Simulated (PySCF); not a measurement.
Scan of H2P, doublet: map of symmetric stretch and bend. Scanned: P-H bond length and H-P-H angle.

Level of theory: PySCF 2.14.0 with UHF/def2-TZVP.

Energy in kcal/mol above the lowest grid point; x is the P-H bond length (Å), y the H-P-H angle (°).

```
|99999999999|
|99999999999|
|98888999999|
|97667788999|
|75445667899|
|63333456789|
|52112345688|
|41001234678|
|31000124578|
|30000123567|
|31000123577|
|52111234678|
```
Scale: ten equal steps from 0.0 (start of '0') to 82.6 (end of '9'), in the order '0123456789'; x runs from 1.21 to 1.92, y from 70.0 (bottom) to 180 (top).

Values above 83 kcal/mol are shown as the top step.

Q: Where are the minima of this surface on the grid?

A: Points that lie below all their neighbours on the grid: x = 1.44, y = 93 (0.0 kcal/mol).
